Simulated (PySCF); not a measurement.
Job for PySCF: R-B3LYP/6-31G* on C3H6 (SMILES C=CC), a point of a bond scan (R = 1.094 Å).

```python
from pyscf import gto, scf, dft, mp
from pyscf.data.elements import chemcore

mol = gto.M(
    atom='''
    C     1.24573912    0.07050533   -0.34899722
    C     0.18042594   -0.14572451    0.41167874
    C    -1.23906638    0.05241166   -0.01610305
    H     1.15026196    0.41909480   -1.37155514
    H     2.25010918   -0.09216646    0.02031564
    H     0.32690939   -0.49504454    1.43066972
    H    -1.74324988    0.78187671    0.62448064
    H    -1.30037968    0.40264128   -1.04736228
    H    -1.80624305   -0.87955666    0.06398058
    ''',
    basis='6-31g*',
    cart=True,
    charge=0, spin=0, verbose=3, max_memory=1800)
mf = dft.RKS(mol, xc='b3lyp')
mf.conv_tol = 1e-8
mf.max_cycle = 100
mf.kernel()
if not mf.converged:
    mf = mf.newton().run(mf.mo_coeff, mf.mo_occ)
```

Output:

```
converged SCF energy = -117.907398172998
```

The run converged.

Cost: around 4 core-seconds (rough).
